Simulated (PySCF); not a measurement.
Donors bound to Al(H)3. All species are isolated molecules in the gas phase. One relaxed conformer stands for each flexible species; it need not be the lowest. Strings in code marks are SMILES.

Level of theory: B3LYP-D3(BJ)/def2-TZVP // B3LYP-D3(BJ)/def2-SVP in PySCF 2.14.0. B3LYP has the VWN-RPA correlation part, as in Gaussian. Delta-SCF ions had no search for a lower state. 

```json
[
 {"species": "adduct with NH3", "HOMO–LUMO gap (eV)": "6.51", "HOMO (eV)": "-7.23", "S1 oscillator strength": "0.003", "vertical ionisation energy (Delta-SCF) (eV)": "9.89"},
 {"species": "adduct with H2O", "HOMO–LUMO gap (eV)": "6.25", "HOMO (eV)": "-7.37", "S1 oscillator strength": "0.002", "vertical ionisation energy (Delta-SCF) (eV)": "10.01"},
 {"species": "free base N(CH3)3", "HOMO–LUMO gap (eV)": "6.70", "HOMO (eV)": "-5.89", "S1 oscillator strength": "0.048", "vertical ionisation energy (Delta-SCF) (eV)": "8.29"},
 {"species": "adduct with O(CH3)2 ([Al(H)3(O(CH3)2)])", "HOMO–LUMO gap (eV)": "7.10", "HOMO (eV)": "-7.18", "S1 oscillator strength": "0.006", "vertical ionisation energy (Delta-SCF) (eV)": "9.66"},
 {"species": "adduct with NCH", "HOMO–LUMO gap (eV)": "5.47", "HOMO (eV)": "-7.29", "S1 oscillator strength": "0.000", "vertical ionisation energy (Delta-SCF) (eV)": "9.82"},
 {"species": "adduct with H2S ([Al(H)3(H2S)])", "HOMO–LUMO gap (eV)": "6.74", "HOMO (eV)": "-7.65", "S1 oscillator strength": "0.000", "vertical ionisation energy (Delta-SCF) (eV)": "10.19"},
 {"species": "adduct with CH3OH ([Al(H)3(CH3OH)])", "HOMO–LUMO gap (eV)": "6.56", "HOMO (eV)": "-7.23", "S1 oscillator strength": "0.001", "vertical ionisation energy (Delta-SCF) (eV)": "9.81"},
 {"species": "free base CH3OH (`OC`)", "HOMO–LUMO gap (eV)": "8.32", "HOMO (eV)": "-7.65", "S1 oscillator strength": "0.000", "vertical ionisation energy (Delta-SCF) (eV)": "10.86"}
]
```
